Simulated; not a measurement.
A made-up structure of C$_{3}$HO, doublet:

```xyz
5
angstrom
C -0.1895 1.2874 -0.2478
C 0.6536 -2.1941 0.6946
C 0.3789 -1.1045 0.3908
O -0.0224 0.0589 -0.0225
H -0.8206 1.9524 -0.8151
```

It is relaxed with PBE-D4/def2-SVP and then PBE0-D4/def2-TZVP. Atoms count as bonded within 1.22 times the sum of their covalent radii (H–H: 0.88 Å). The end point is not checked to be a true minimum.

(1) Does its bonding change? (Judge from chemistry; the calculation decides.)

Answers

(1) By the calculation: No: no bond forms or breaks.

Where it ends: The first stage lowers the energy by 1.26 eV in 8 steps. It ends as C₃HO ([C][C][O][CH]):
C1  (-0.040, 1.339, -0.128)
C2  (0.662, -2.174, 0.700)
C3  (0.334, -1.001, 0.347)
O4  (-0.139, 0.085, -0.121)
H5  (-0.817, 1.753, -0.798)
(Å)

Labels in which every atom is bracketed show which atoms are joined, not bond orders.

For scale, one of the runs: PBE0-D4/def2-TZVP relaxation, 130 basis functions, launched by `dft run in.yaml --threads 2 --pin off --events-out ev --progress --plain --max-ram 4352MiB`. Hardware: 2 CPU threads of an Arm Neoverse V2, shared host. Wall time about 36 s.
